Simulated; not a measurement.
Input file for the program: R-CCSD(T)/aug-cc-pVDZ on NH3 (SMILES N) with ghost functions, monomers drawn apart or pushed together.

Input:
```yaml
crystal:
  periodic: [false, false, false]
  atoms:
    - {symbol: N, position_ang: [-0.08577384, -0.02006318, -0.20176245]}
    - {symbol: H, position_ang: [-0.22693155, 0.47508304, -1.07475436]}
    - {symbol: H, position_ang: [0.39150816, 0.61087367, 0.43176424]}
    - {symbol: H, position_ang: [0.54494491, -0.79115092, -0.38903838]}
basis:
  gaussian:
    orbitals: aug-cc-pVDZ
    ghost_atoms:
      - {symbol: C, position_ang: [-0.60591194, -0.61603375, 3.79513320]}
      - {symbol: C, position_ang: [0.46140311, 0.47504002, 3.78665314]}
      - {symbol: H, position_ang: [-0.94358051, -0.83798105, 2.78197213]}
      - {symbol: H, position_ang: [-1.47642689, -0.30965525, 4.37878673]}
      - {symbol: H, position_ang: [-0.22317057, -1.53912847, 4.23574219]}
      - {symbol: H, position_ang: [1.34020581, 0.16680488, 3.21493150]}
      - {symbol: H, position_ang: [0.79981813, 0.71649512, 4.79639752]}
      - {symbol: H, position_ang: [0.08031174, 1.39661538, 3.34068995]}
magnetization: {spin_polarized: false}
correlation: {method: ccsd_t, electrons: outside_noble_gas}
scf: {lower_state_search: off}
```

It printed:

```
WARN dft: RAYON_NUM_THREADS=1 ignored (pool sized by the plan → 1); use --threads N
Functional definition: HF
these checks for a lower state are left out or cut short: stability, starts, cluster_reference, orbital_swaps, neighbouring_geometries, increment
integrals: 0.36 GiB planned
1230 factors; integrals over basis functions are off by at most 8.3e-4 eV
mean field: 0.27 GiB planned
mean field evaluation 1: about -1527.4416 eV, gradient 3.1e1 eV
mean field evaluation 2: about -1527.4413 eV, gradient 3.1e1 eV
mean field evaluation 4: about -1529.4186 eV, gradient 1.6e0 eV
mean field evaluation 8: about -1529.4303 eV, gradient 6.5e-4 eV
mean field -1529.43025049 eV, -56.2055250204 hartree, gradient 2.6e-6 eV, S^2 0.000000; 0 other end points of the search recorded, 0 dependent functions left out
1 core orbitals not correlated
reference -1529.43025049 eV, -56.2055250204 hartree; 4, 4 occupied and 145, 145 virtual orbitals, 1230 factors
second order -5.43336561 eV of doubles, -0.00000000 eV of singles
coupled cluster: 1.04 GiB planned
cycle   1  -5.69114062 eV  change   -2.6e-1 eV  update   4.4e-2
cycle   2  -5.81668264 eV  change   -1.3e-1 eV  update   1.3e-2
cycle   3  -5.84222615 eV  change   -2.6e-2 eV  update   5.5e-3
cycle   4  -5.84152052 eV  change    7.1e-4 eV  update   1.3e-3
cycle   5  -5.84145234 eV  change    6.8e-5 eV  update   5.0e-4
cycle   6  -5.84146958 eV  change   -1.7e-5 eV  update   1.5e-4
cycle   7  -5.84142889 eV  change    4.1e-5 eV  update   6.4e-5
cycle   8  -5.84141668 eV  change    1.2e-5 eV  update   2.7e-5
cycle   9  -5.84141588 eV  change    8.1e-7 eV  update   1.1e-5
cycle  10  -5.84141496 eV  change    9.1e-7 eV  update   3.9e-6
perturbative correction -0.14948591 eV, -0.0054935059 hartree
Total energy: -1535.42115136 eV, -56.4256865667 hartree
Checks for a lower state left out: stability, starts, cluster_reference, orbital_swaps, neighbouring_geometries, increment
```

The run converged.

Cost: around 12 core-seconds (rough).
